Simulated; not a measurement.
Spin states of [silicon monoxide]+, started from a rough parent molecule geometry. Each multiplicity (2, 4) was relaxed separately, from its own PBE0/def2-TZVP geometry; that of the doublet:

```xyz
2

Si     0.7583    -0.0073    -0.0207
O     -0.7583     0.0073     0.0207
```

Charge 1. Energies are electronic, without zero-point terms. Only these multiplicities were tried. The multiplicity alone is fixed; the spatial state is the one that the search reached.

Problem. What spin state does frozen-core CCSD(T)/def2-TZVP (unrestricted) prefer here?

Solution. Doublet < quartet. The doublet lies lowest; the quartet follows 88.0 kcal/mol above it. The doublet reached here has the long bond (1.648 Å) and soft stretch (937 cm⁻¹) of the low-lying excited ²Π state. The ground state of SiO⁺ is ²Σ⁺, with a shorter bond, so the gap from the ground state is somewhat larger; the order of the multiplicities is the same.

```json
[
 {"state": "doublet", "ΔE (kcal/mol)": "0.0", "<S²> of the reference": "0.76", "point group": "C∞v", "bonding": "same bonds", "Hessian": "minimum"},
 {"state": "quartet", "ΔE (kcal/mol)": "88.0", "<S²> of the reference": "3.78", "point group": "C∞v", "bonding": "same bonds", "Hessian": "minimum"}
]
```

- doublet: Distances (Å): Si1–O2 1.648.
- quartet: Bonds (Å): Si1–O2 1.716.
